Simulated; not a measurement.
Input:

Input:
```yaml
crystal:
  periodic: [false, false, false]
  atoms:
    - {symbol: N, position_ang: [-0.00000000, 0.00000000, 0.00000000]}
    - {symbol: H, position_ang: [-0.01073378, 1.02502493, -0.03038898]}
    - {symbol: H, position_ang: [0.89333025, -0.50366246, 0.00006664]}
    - {symbol: H, position_ang: [-0.88259648, -0.52136248, 0.03032234]}
basis:
  gaussian:
    orbitals: def2-TZVP
hamiltonian:
  xc: {name: PBE0}
total_charge: 1
magnetization: {spin_polarized: true, initial_magnetization: 1}
```

### Question
Which total energy does the run end on?

### Answer
-56.14521 Eh (PBE0/def2-TZVP). The basis has 49 functions.
